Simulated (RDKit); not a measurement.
# MMFF94 run of C4H3F (SMILES C#CC(=C)F)

Aim: a structure relaxation of C4H3F. Input form: a Python script.

Program for the calculation: RDKit 2026.09.1.

## 1. The molecule

C4H3F: 8 atoms, total charge 0, spin state singlet. SMILES: `C#CC(=C)F`. Geometry: relaxed at GFN2-xTB. The run starts from this shape.

Bond lengths: C1–C2 1.201 Å, C2–C3 1.415 Å, C3–C4 1.326 Å, C3–F5 1.354 Å, C1–H6 1.049 Å, C4–H7 1.075 Å, C4–H8 1.073 Å. Angles: C1–C2–C3 178.0°, C2–C3–C4 125.6°, C2–C3–F5 114.2°, C4–C3–F5 120.2°, C2–C1–H6 178.7°, C3–C4–H7 120.9°, C3–C4–H8 120.6°, H7–C4–H8 118.5°.

## 2. A structure relaxation at MMFF94

mol.xyz

```xyz
8

C     -0.433800     1.771530     1.095840
C     -0.022330     0.839620     0.460640
C      0.505670    -0.236610    -0.290850
C     -0.162190    -1.321190    -0.659800
F      1.806030    -0.088050    -0.636300
H     -0.813920     2.573940     1.655350
H      0.314680    -2.095080    -1.233440
H     -1.194150    -1.444160    -0.391430
```

job.py

```python
# MMFF94 minimise with RDKit
import json
import numpy as np
from rdkit import Chem
from rdkit.Chem import AllChem
from rdkit.Chem import rdDetermineBonds

molecule = Chem.MolFromXYZFile("mol.xyz")
rdDetermineBonds.DetermineBonds(molecule, charge=0)
print("perceived SMILES:", Chem.MolToSmiles(Chem.RemoveHs(molecule)))
symbols = [a.GetSymbol() for a in molecule.GetAtoms()]
start = molecule.GetConformer().GetPositions().copy()

props = AllChem.MMFFGetMoleculeProperties(molecule, mmffVariant="MMFF94")
ff = AllChem.MMFFGetMoleculeForceField(molecule, props)
e0 = ff.CalcEnergy()
print(f"start   E = {e0:.5f} kcal/mol")
path, flag, n = [], 1, 0
while flag and n < 2000:
    flag = ff.Minimize(maxIts=20, forceTol=0.0001)
    n += 20
    path.append((n, ff.CalcEnergy(), molecule.GetConformer().GetPositions().tolist()))
    print(f"{n:5d}   E = {path[-1][1]:.5f} kcal/mol")
print("converged" if flag == 0 else "iteration limit reached")
final = molecule.GetConformer().GetPositions()
for a, p in zip(symbols, final):
    print(f"{a:<2} {p[0]:11.5f} {p[1]:11.5f} {p[2]:11.5f}")
print(f"energy gained {e0 - path[-1][1]:.4f} kcal/mol")
json.dump(dict(symbols=symbols, start=start.tolist(), start_energy=e0, energy=path[-1][1], final=final.tolist(), path=path, success=flag == 0), open("results.json", "w"))
```

Command:

```sh
$ python job.py
```

The log of the run:

```text
perceived SMILES: C#CC(=C)F
start   E = -2.18647 kcal/mol
   20   E = -3.06640 kcal/mol
   40   E = -3.06651 kcal/mol
   60   E = -3.06651 kcal/mol
converged
C     -0.45981     1.75216     1.09555
C     -0.00036     0.84533     0.45641
C      0.54762    -0.22220    -0.29830
C     -0.16234    -1.29672    -0.64707
F      1.84081    -0.14136    -0.67585
H     -0.86339     2.55863     1.66231
H      0.30130    -2.08769    -1.22503
H     -1.20384    -1.40815    -0.36801
energy gained 0.8800 kcal/mol
```

Wall time 0.4 s (1 thread of Intel Xeon Platinum 8259CL at 2.50GHz (Skylake/Cascade Lake), shared host).

Steps, from the record of the run:

```tsv
step	energy from the first frame kept (eV)
20	0.0000
40	0.0000
60	0.0000
```

After the run. Bond lengths: C1–C2 1.201 Å, C2–C3 1.418 Å, C3–C4 1.334 Å, C3–F5 1.350 Å, C1–H6 1.065 Å, C4–H7 1.084 Å, C4–H8 1.084 Å. Angles: C1–C2–C3 179.7°, C2–C3–C4 122.7°, C2–C3–F5 118.3°, C4–C3–F5 119.0°, C2–C1–H6 179.8°, C3–C4–H7 120.0°, C3–C4–H8 121.8°, H7–C4–H8 118.2°.

## 3. Outcome

Level: MMFF94.

```
                      quantity        value
steric energy (arbitrary zero)  -0.00489 Eh
```

In words: At the final geometry: Bond lengths: C1–C2 1.201 Å, C2–C3 1.418 Å, C3–C4 1.334 Å, C3–F5 1.350 Å, C1–H6 1.065 Å, C4–H7 1.084 Å, C4–H8 1.084 Å. Angles: C1–C2–C3 179.7°, C2–C3–C4 122.7°, C2–C3–F5 118.3°, C4–C3–F5 119.0°, C2–C1–H6 179.8°, C3–C4–H7 120.0°, C3–C4–H8 121.8°, H7–C4–H8 118.2°. 
